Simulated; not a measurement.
Species: tetramethylsilane, C4H12Si (charge 0, singlet). 
Coordinates optimised at B3LYP-D3(BJ)/def2-TZVP:
SMILES: C[Si](C)(C)C
```xyz
17

Si     0.0000     0.0000     0.0000
C     -1.1396    -0.5879     1.3747
C      1.1691     1.3098     0.6723
C      0.9968    -1.4542    -0.6525
C     -1.0263     0.7324    -1.3945
H     -0.5712    -1.0198     2.2018
H     -1.7338     0.2368     1.7754
H     -1.8328    -1.3516     1.0140
H      1.7807     0.9134     1.4863
H      1.8458     1.6721    -0.1051
H      0.6181     2.1700     1.0599
H      1.6052    -1.9023     0.1367
H      0.3436    -2.2341    -1.0511
H      1.6704    -1.1436    -1.4547
H     -1.7173    -0.0066    -1.8069
H     -1.6183     1.5818    -1.0456
H     -0.3905     1.0839    -2.2106
```


Wanted: enthalpy of formation at 298 K (from the atomisation energy, B3LYP-D3(BJ)/def2-TZVP harmonic zero-point and thermal terms from the program, and the atoms' enthalpies of formation in the G2/97 table, which holds older values for B and Si; no spin-orbit terms, and no core term in the frozen-core levels), in kJ/mol. Cores are frozen in the correlated levels unless marked. UHF or UKS for open shells. Spin-orbit coupling is left out. Non-relativistic. The coupled-cluster limit lacks core correlation, which all-electron functionals hold. CBS marks a two-point X^-3 extrapolation of the correlation energy; Hartree-Fock from the larger set.

```csv
level,program,enthalpy of formation at 298 K (kJ/mol)
HF/6-31G*,unnamed code,1304.3
HF/cc-pV(T+d)Z,unnamed code,1273.8
revPBE/def2-TZVPD,unnamed code,-49.1
PBE0-D4/def2-TZVP,unnamed code + dftd4,-221.8
```

### Question
Estimate the value at CCSD(T)/CBS(cc-pV(T+d)Z,cc-pV(Q+d)Z) as computed with an electronic-structure code.

### Answer
-215.4 kJ/mol
